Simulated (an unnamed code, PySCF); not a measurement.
System: BeH, charge 1, multiplicity 1. SMILES: [BeH+]
Structure (B3LYP-D3(BJ)/def2-TZVP (unnamed code) minimum search):
```xyz
2

Be     0.0000     0.0000    -0.2644
H      0.0000     0.0000     1.0577
```
Charge +1, spin multiplicity 1.

Wanted: vertical triplet-singlet gap, E(triplet) - E(singlet), in eV. Conventions: open shells spin-unrestricted; each state is the SCF solution reached for its charge and spin; no spin-orbit coupling; 6-31G* and kin with 6d, 5d where marked; non-relativistic. Ab initio and DFT rows: single points at B3LYP-D3(BJ) geometries (unnamed code). The spin state of an ion or metal species was assumed, not searched. Levels can end on unlike triplets.

```tsv
species	coefficient	E at HF/6-31G* (unnamed code), Eh	E at M06-2X/def2-TZVPD (PySCF), Eh
charge 1, triplet	+1	-14.72657	-14.77681
charge 1, singlet	-1	-14.84952	-14.94243
```

 1 Eh = 27.2114 eV.

Q: Work the quantity out at each level.

A: 
- HF/6-31G*: the sum of coefficient times E is 0.12295 Eh, or 3.346 eV. Result: 3.35 eV.
- M06-2X/def2-TZVPD: the sum of coefficient times E is 0.16562 Eh, or 4.507 eV. Result: 4.51 eV.
